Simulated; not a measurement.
The C1–O2 bond of CH2O (SMILES C=O) is stretched (multiplicity 1, the rest rigid).
Geometry at rest (charge 0, multiplicity 1):
```csv
atom,x (Å),y (Å),z (Å)
C,-0.5167,0.0983,0.0005
O,0.6610,-0.1258,-0.0006
H,-1.2694,-0.7141,0.0007
H,-0.9186,1.1303,0.0013
```

Correlated levels freeze the cores.

Run with Gaussian orbitals. Each number belongs to the level named beside it.

FIC-MRCISD+Q on CASSCF(4,4)/cc-pVDZ, total energies (hartree):

| R (Å) | CASSCF | MRCISD | weight c² of the reference |
|---|---|---|---|
| 1.199 | -113.948708 | -114.199091 | 0.92960 |
| 2.098 | -113.741737 | -113.978634 | 0.92758 |
| 3.836 | -113.705583 | -113.931711 | 0.93114 |

### Question
Add the Davidson correction (E_MRCISD − E_CASSCF)(1 − c²)/c² and give the energies above the first point at the three levels.

### Answer

Corrections (hartree): -0.018962, -0.018497, -0.016724. Above the first point (kcal/mol):
- R = 2.098 Å: CASSCF 129.9, MRCISD 138.3, with the correction 138.6
- R = 3.836 Å: CASSCF 152.6, MRCISD 167.8, with the correction 169.2
